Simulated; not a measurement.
Molecule: C$_{2}$H$_{2}$ (charge 0, triplet). 
Coordinates optimised at B3LYP-D3(BJ)/def2-TZVP:
```
C
C 1 1.3238
H 1 1.0925 2 128.66
H 2 1.0925 1 128.66 3 0.00
```
Charge 0, spin multiplicity 3.

Basis-set convergence of Hartree-Fock and MP2 correlation energies (hartree) with the program. Frozen core in correlated methods unless marked; unrestricted references for open shells; no spin-orbit coupling. No relativistic terms.

```json
[
 {"basis": "aug-cc-pVDZ", "functions": "64", "E(HF)": "-76.73275", "E(corr, MP2)": "-0.21462"},
 {"basis": "aug-cc-pVTZ", "functions": "138", "E(HF)": "[?]", "E(corr, MP2)": "[?]"}
]
```

Complete the blanks.


- aug-cc-pVTZ, E(HF): -76.75069
- aug-cc-pVTZ, E(corr, MP2): -0.25988
